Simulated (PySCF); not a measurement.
# triplet CHNO: levels of theory compared

We compute a comparison of 4 runs (UB2PLYP/STO-6G, UPBE/STO-6G, USVWN5/STO-6G, UCCSDT/STO-6G) of triplet CHNO. 

The calculation is run with PySCF 2.14.0.

**1. The molecule**

CHNO: 4 atoms, total charge 0, spin state triplet. As SMILES of the parent species, `N=C=O`. The shape is that of a PBE0-D4/def2-TZVP optimisation. That shape belongs to the parent species and isn't relaxed for this state.

Bond lengths: N1–C2 1.208 Å, C2–O3 1.161 Å, N1–H4 1.004 Å. Angles: N1–C2–O3 173.0°, C2–N1–H4 125.4°.

**2. A single-point energy at UB2PLYP/STO-6G (run 1)**

input.py

```python
from pyscf import gto, dft, mp

mol = gto.M(
    atom=[
    ('N', (0.505000, -0.390800, -0.422600)),
    ('C', (-0.462300, 0.160800, 0.046400)),
    ('O', (-1.461800, 0.645200, 0.383400)),
    ('H', (1.419000, -0.415200, -0.007200)),
],
    charge=0,
    spin=2,
    basis='sto-6g',
    max_memory=1860,
    verbose=3,
)

calc0 = dft.UKS(mol, xc='0.53*HF + 0.47*B88, 0.73*LYP')
calc0.grids.level = 5
calc0.conv_tol = 1e-10
calc0.kernel()
if not calc0.converged:
    calc0 = calc0.newton().run(calc0.mo_coeff, calc0.mo_occ)

pt = mp.MP2(calc0, frozen=3).run()
energy = calc0.e_tot + 0.27 * pt.e_corr
print('PT2 part  %.8f' % (0.27 * pt.e_corr))
print('E = %.10f Eh' % energy)
```

Launch:

```console
$ OMP_NUM_THREADS=1 python input.py
```

Log:

```text
WARN: HOMO 0.1045900580587 >= LUMO -0.284768517303944

WARN: HOMO -0.0130837898367986 >= LUMO -0.030106172003372

converged SCF energy = -167.505949541192  <S^2> = 2.0596169  2S+1 = 3.0394848
E(UMP2) = -167.667734359045  E_corr = -0.161784817852498
E(SCS-UMP2) = -167.663463880756  E_corr = -0.157514339564193
PT2 part  -0.04368190
E = -167.5496314420 Eh
```

It took 4.5 s on 1 thread of Arm Neoverse V2, shared host; peak memory 0.19 GiB.

**3. A single-point energy at UPBE/STO-6G (run 2)**

run.py

```python
from pyscf import gto, dft

mol = gto.M(
    atom='''
N    0.505000  -0.390800  -0.422600
C   -0.462300   0.160800   0.046400
O   -1.461800   0.645200   0.383400
H    1.419000  -0.415200  -0.007200
''',
    charge=0,
    verbose=3,
    basis='sto-6g',
    spin=2,
    max_memory=1860,
)

myscf = dft.UKS(mol, xc='pbe')
myscf.grids.level = 5
myscf.conv_tol = 1e-10
myscf.kernel()
if not myscf.converged:
    myscf = myscf.newton().run(myscf.mo_coeff, myscf.mo_occ)

e_final = myscf.e_tot
print(f'total energy: {e_final:.8f} hartree')
```

Launch:

```console
$ OMP_NUM_THREADS=1 python run.py
```

Log:

```text
WARN: HOMO 0.0217668818465087 >= LUMO -0.275402838710847

WARN: HOMO 0.10823853180208 >= LUMO -0.112801739115745

WARN: HOMO 0.0653084371992481 >= LUMO -0.140239216871556

WARN: HOMO 0.0702658496827319 >= LUMO -0.156460452141551

WARN: HOMO 0.0646558136474138 >= LUMO -0.156369218174175

WARN: HOMO 0.0660801206284343 >= LUMO -0.154706901987125

WARN: HOMO 0.0657927622820154 >= LUMO -0.154700949066368

WARN: HOMO 0.0658248370307608 >= LUMO -0.154652554756674

WARN: HOMO 0.0658254809873849 >= LUMO -0.154652015883278

WARN: HOMO 0.0658285505983252 >= LUMO -0.154651343844062

WARN: HOMO 0.0658288541289586 >= LUMO -0.154652687671907

WARN: HOMO 0.0658282812504901 >= LUMO -0.154652927178287

WARN: HOMO 0.0658284563103623 >= LUMO -0.154652771629166

converged SCF energy = -167.607125265333  <S^2> = 2.0066707  2S+1 = 3.0044438
total energy: -167.60712527 hartree
```

It took 4.2 s on 1 thread of Arm Neoverse V2, shared host; peak memory 0.19 GiB.

Run 3 isn't shown in full; the table further down has it.

**4. The energy at UCCSDT/STO-6G (run 4)**

calc.py

```python
from pyscf import gto, scf, cc

mol = gto.Mole()
mol.atom = [
    ('N', (0.505000, -0.390800, -0.422600)),
    ('C', (-0.462300, 0.160800, 0.046400)),
    ('O', (-1.461800, 0.645200, 0.383400)),
    ('H', (1.419000, -0.415200, -0.007200)),
]
mol.basis = 'sto-6g'
mol.max_memory = 1860
mol.spin = 2
mol.verbose = 4
mol.charge = 0
mol.build()

mf = scf.UHF(mol)
mf.conv_tol = 1e-10
mf.kernel()
if not mf.converged:
    mf = mf.newton().run(mf.mo_coeff, mf.mo_occ)

mycc = cc.CCSDT(mf, frozen=3)
mycc.kernel()
e_tot = mycc.e_tot
print(f'total energy: {e_tot:.8f} hartree')
```

Launch:

```console
$ OMP_NUM_THREADS=1 python calc.py
```

Log:

```text
PySCF version 2.14.0

[... 102 lines left out ...]
converged SCF energy = -166.944798640857  <S^2> = 2.1543634  2S+1 = 3.101202
[... 21 lines left out ...]
WARN: A large `blksize_v_aab` is being used, which may cause large memory consumption
[... 39 lines left out ...]
UCCSDT converged
[... 3 lines left out ...]
total energy: -167.09797773 hartree
```

Run time: 3.6 s. Hardware: 1 thread of Arm Neoverse V2, shared host; peak memory 0.11 GiB.

**5. Overview of the runs**

| run | level | frozen core orbitals | integration grid | energy (Eh) | dipole moment (D) of the reference | ⟨S²⟩ | wall time |
| --- | --- | --- | --- | --- | --- | --- | --- |
| 1 | UB2PLYP/STO-6G | 3 | 5 | -167.549631 | 1.59 | 2.060 | 4.5 s |
| 2 | UPBE/STO-6G | – | 5 | -167.607125 | 1.44 | 2.007 | 4.2 s |
| 3 | USVWN5/STO-6G | – | 5 | -166.432739 | 1.50 | 2.001 | 6.9 s |
| 4 | UCCSDT/STO-6G | 3 | – | -167.097978 | 1.61 | 2.154 | 3.6 s |

**6. What came out**

```
                                                         quantity          value
                                              run 4: total energy  -167.09798 Eh
                      run 4: dipole moment (Hartree–Fock density)         1.61 D
run 4: HOMO energy (Hartree–Fock orbitals) (highest over α and β)       -4.00 eV
 run 4: LUMO energy (Hartree–Fock orbitals) (lowest over α and β)        4.31 eV
               run 4: correlation energy (3 core orbitals frozen)     -153.2 mEh
                                                      run 4: ⟨S²⟩          2.154
                                             run 4: T1 diagnostic          0.031
```

What this shows: Among the runs that give it from their own density at one geometry, the dipole moment runs from 1.44 D (UPBE/STO-6G) to 1.59 D (UB2PLYP/STO-6G). A double hybrid's value is that of its SCF part. Totals of different functionals can't be ranked against each other. Spin contamination: run 4 ⟨S²⟩ = 2.15. All runs together took 19 s, the longest 6.9 s.
